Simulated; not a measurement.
Input (B3LYP-D3(BJ)/def2-TZVP):

Input:
```yaml
crystal:
  periodic: [false, false, false]
  atoms:
    - {symbol: F, position_ang: [-0.02225252, 1.11779558, -0.29098290]}
    - {symbol: O, position_ang: [0.18529947, -0.00260891, 0.50398691]}
    - {symbol: F, position_ang: [-0.07464433, -1.11750055, -0.28329124]}
    - {symbol: H, position_ang: [-0.61032413, 0.01821598, 1.13657204]}
basis:
  gaussian:
    orbitals: def2-TZVP
hamiltonian:
  xc: b3lyp
  dispersion: d3bj
total_charge: 1
phonons: {temperatures: {t_min: 298.15, t_max: 298.15, t_step: 100}}
```

Output:

```
Functional definition: B3LYP
integrals: 0.02 GiB planned
507 factors; their error is unknown
mean field: 0.22 GiB planned
mean field evaluation 1: about -7478.1227 eV, gradient 5.6e1 eV
mean field evaluation 2: about -7472.9378 eV, gradient 8.3e1 eV
mean field evaluation 4: about -7482.1095 eV, gradient 2.8e0 eV
mean field evaluation 8: about -7482.1402 eV, gradient 4.7e-2 eV
mean field evaluation 16: about -7482.1402 eV, gradient 2.9e-5 eV
mean field -7482.14023810 eV, -274.9635821732 hartree, gradient 2.9e-5 eV, S^2 0.000000; 0 other end points of the search recorded, 0 dependent functions left out
the calculation of the forces begins
reference -7482.14036459 eV, -274.9635868219 hartree; 13, 13 occupied and 86, 86 virtual orbitals, 507 factors
these checks for a lower state are left out or cut short: stability, starts, cluster_reference, orbital_swaps, neighbouring_geometries, increment
integrals: 0.02 GiB planned
507 factors; their error is unknown
mean field: 0.22 GiB planned
mean field -7482.14023040 eV, -274.9635818903 hartree, gradient 1.3e-6 eV, S^2 0.000000; 0 other end points of the search recorded, 0 dependent functions left out
the calculation of the forces begins
reference -7482.14035692 eV, -274.9635865398 hartree; 13, 13 occupied and 86, 86 virtual orbitals, 507 factors
these checks for a lower state are left out or cut short: stability, starts, cluster_reference, orbital_swaps, neighbouring_geometries, increment
integrals: 0.02 GiB planned
507 factors; their error is unknown
mean field: 0.22 GiB planned
mean field -7482.14023103 eV, -274.9635819135 hartree, gradient 1.2e-6 eV, S^2 0.000000; 0 other end points of the search recorded, 0 dependent functions left out
the calculation of the forces begins
reference -7482.14035751 eV, -274.9635865615 hartree; 13, 13 occupied and 86, 86 virtual orbitals, 507 factors
these checks for a lower state are left out or cut short: stability, starts, cluster_reference, orbital_swaps, neighbouring_geometries, increment
integrals: 0.02 GiB planned
507 factors; their error is unknown
mean field: 0.22 GiB planned
mean field evaluation 32: about -7482.1211 eV, gradient 2.4e-4 eV
mean field -7482.14017677 eV, -274.9635799195 hartree, gradient 2.6e-6 eV, S^2 0.000000; 0 other end points of the search recorded, 0 dependent functions left out
the calculation of the forces begins
reference -7482.14030328 eV, -274.9635845687 hartree; 13, 13 occupied and 86, 86 virtual orbitals, 507 factors
these checks for a lower state are left out or cut short: stability, starts, cluster_reference, orbital_swaps, neighbouring_geometries, increment
integrals: 0.02 GiB planned
507 factors; their error is unknown
mean field: 0.22 GiB planned
mean field -7482.14016613 eV, -274.9635795283 hartree, gradient 2.7e-6 eV, S^2 0.000000; 0 other end points of the search recorded, 0 dependent functions left out
the calculation of the forces begins
reference -7482.14029261 eV, -274.9635841765 hartree; 13, 13 occupied and 86, 86 virtual orbitals, 507 factors
these checks for a lower state are left out or cut short: stability, starts, cluster_reference, orbital_swaps, neighbouring_geometries, increment
integrals: 0.02 GiB planned
507 factors; their error is unknown
mean field: 0.22 GiB planned
mean field -7482.14019795 eV, -274.9635806980 hartree, gradient 1.2e-6 eV, S^2 0.000000; 0 other end points of the search recorded, 0 dependent functions left out
the calculation of the forces begins
reference -7482.14032444 eV, -274.9635853464 hartree; 13, 13 occupied and 86, 86 virtual orbitals, 507 factors
these checks for a lower state are left out or cut short: stability, starts, cluster_reference, orbital_swaps, neighbouring_geometries, increment
integrals: 0.02 GiB planned
507 factors; their error is unknown
mean field: 0.22 GiB planned
mean field -7482.14019620 eV, -274.9635806336 hartree, gradient 2.4e-6 eV, S^2 0.000000; 0 other end points of the search recorded, 0 dependent functions left out
the calculation of the forces begins
reference -7482.14032271 eV, -274.9635852827 hartree; 13, 13 occupied and 86, 86 virtual orbitals, 507 factors
these checks for a lower state are left out or cut short: stability, starts, cluster_reference, orbital_swaps, neighbouring_geometries, increment
integrals: 0.02 GiB planned
507 factors; their error is unknown
mean field: 0.22 GiB planned
mean field evaluation 64: about -7482.1401 eV, gradient 1.5e-6 eV
mean field -7482.14013564 eV, -274.9635784080 hartree, gradient 1.6e-6 eV, S^2 0.000000; 0 other end points of the search recorded, 0 dependent functions left out
the calculation of the forces begins
reference -7482.14026212 eV, -274.9635830560 hartree; 13, 13 occupied and 86, 86 virtual orbitals, 507 factors
these checks for a lower state are left out or cut short: stability, starts, cluster_reference, orbital_swaps, neighbouring_geometries, increment
integrals: 0.02 GiB planned
507 factors; their error is unknown
mean field: 0.22 GiB planned
mean field -7482.14012825 eV, -274.9635781365 hartree, gradient 1.7e-6 eV, S^2 0.000000; 0 other end points of the search recorded, 0 dependent functions left out
the calculation of the forces begins
reference -7482.14025477 eV, -274.9635827859 hartree; 13, 13 occupied and 86, 86 virtual orbitals, 507 factors
these checks for a lower state are left out or cut short: stability, starts, cluster_reference, orbital_swaps, neighbouring_geometries, increment
integrals: 0.02 GiB planned
507 factors; their error is unknown
mean field: 0.22 GiB planned
mean field -7482.14012091 eV, -274.9635778668 hartree, gradient 2.1e-6 eV, S^2 0.000000; 0 other end points of the search recorded, 0 dependent functions left out
the calculation of the forces begins
reference -7482.14024738 eV, -274.9635825143 hartree; 13, 13 occupied and 86, 86 virtual orbitals, 507 factors
these checks for a lower state are left out or cut short: stability, starts, cluster_reference, orbital_swaps, neighbouring_geometries, increment
integrals: 0.02 GiB planned
507 factors; their error is unknown
mean field: 0.22 GiB planned
mean field -7482.14012371 eV, -274.9635779697 hartree, gradient 2.4e-6 eV, S^2 0.000000; 0 other end points of the search recorded, 0 dependent functions left out
the calculation of the forces begins
reference -7482.14025024 eV, -274.9635826195 hartree; 13, 13 occupied and 86, 86 virtual orbitals, 507 factors
these checks for a lower state are left out or cut short: stability, starts, cluster_reference, orbital_swaps, neighbouring_geometries, increment
integrals: 0.02 GiB planned
507 factors; their error is unknown
mean field: 0.22 GiB planned
mean field evaluation 96: about -7482.1402 eV, gradient 1.7e-6 eV
mean field -7482.14016245 eV, -274.9635793933 hartree, gradient 1.7e-6 eV, S^2 0.000000; 0 other end points of the search recorded, 0 dependent functions left out
the calculation of the forces begins
reference -7482.14028893 eV, -274.9635840412 hartree; 13, 13 occupied and 86, 86 virtual orbitals, 507 factors
these checks for a lower state are left out or cut short: stability, starts, cluster_reference, orbital_swaps, neighbouring_geometries, increment
integrals: 0.02 GiB planned
507 factors; their error is unknown
mean field: 0.22 GiB planned
mean field -7482.14016811 eV, -274.9635796014 hartree, gradient 1.6e-6 eV, S^2 0.000000; 0 other end points of the search recorded, 0 dependent functions left out
the calculation of the forces begins
reference -7482.14029463 eV, -274.9635842510 hartree; 13, 13 occupied and 86, 86 virtual orbitals, 507 factors
these checks for a lower state are left out or cut short: stability, starts, cluster_reference, orbital_swaps, neighbouring_geometries, increment
integrals: 0.02 GiB planned
507 factors; their error is unknown
mean field: 0.22 GiB planned
mean field -7482.14020387 eV, -274.9635809153 hartree, gradient 1.2e-6 eV, S^2 0.000000; 0 other end points of the search recorded, 0 dependent functions left out
the calculation of the forces begins
reference -7482.14033041 eV, -274.9635855658 hartree; 13, 13 occupied and 86, 86 virtual orbitals, 507 factors
these checks for a lower state are left out or cut short: stability, starts, cluster_reference, orbital_swaps, neighbouring_geometries, increment
integrals: 0.02 GiB planned
507 factors; their error is unknown
mean field: 0.22 GiB planned
mean field -7482.14020301 eV, -274.9635808838 hartree, gradient 1.2e-6 eV, S^2 0.000000; 0 other end points of the search recorded, 0 dependent functions left out
the calculation of the forces begins
reference -7482.14032946 eV, -274.9635855308 hartree; 13, 13 occupied and 86, 86 virtual orbitals, 507 factors
Total energy: -7482.17993196 eV, -274.9650408957 hartree
Atom 0 at    -0.022253     1.117796    -0.290983 Å, force    -0.000323     0.000313     0.000713 eV/Å
Atom 1 at     0.185299    -0.002609     0.503987 Å, force     0.001689    -0.000044    -0.001167 eV/Å
Atom 2 at    -0.074644    -1.117501    -0.283291 Å, force    -0.000337    -0.000293     0.000716 eV/Å
Atom 3 at    -0.610324     0.018216     1.136572 Å, force    -0.001029     0.000023    -0.000262 eV/Å
Dipole moment:    -0.285034     0.008622     0.564024 e Å
Vibrations: 463.72 884.93 962.58 1125.33 1328.45 3194.63 cm⁻¹, zero-point energy 0.493434 eV
```

It need not be the lowest isomer of its formula.
